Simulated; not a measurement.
# How the band gap of ZnGeN₂ (Pna2₁, No. 33) moves with the method

No measured value is used here.

| level (code) | value (eV) | cell (Å³/atom) |
|---|---|---|
| LDA | 1.75 (direct) | 11.40 |
| PBE+SOC | … | 11.40 |
| PBEsol+SOC | … | 11.40 |
| PBE-D3(BJ) | 1.79 | 11.47 |
| r²SCAN+SOC | 2.12 (direct) | 11.40 |
| dielectric-dependent PBEsol hybrid | 2.97 (direct) | 11.40 |
| Hartree–Fock | 10.79 (direct) | 11.40 |

**Question.** Some entries are withheld; supply them.

**Answer.** 
- PBE+SOC, value (eV): 1.73 (direct)
- PBEsol+SOC, value (eV): 1.68 (direct)

Computed values are for a static lattice. Spin–orbit coupling is included only where a level's name says +SOC; with heavier elements it mostly lowers gaps and can invert bands.  PBE-D3(BJ): the gap is read on the k mesh or supercell of the run alone and can be too large. Values are at the measured cell; PBE-D3(BJ) at the level's own relaxed cell. Cutoffs and k meshes differ between the levels. The program's density-functional and Hartree–Fock values are scalar-relativistic unless marked +SOC, with PAW data made under PBE.
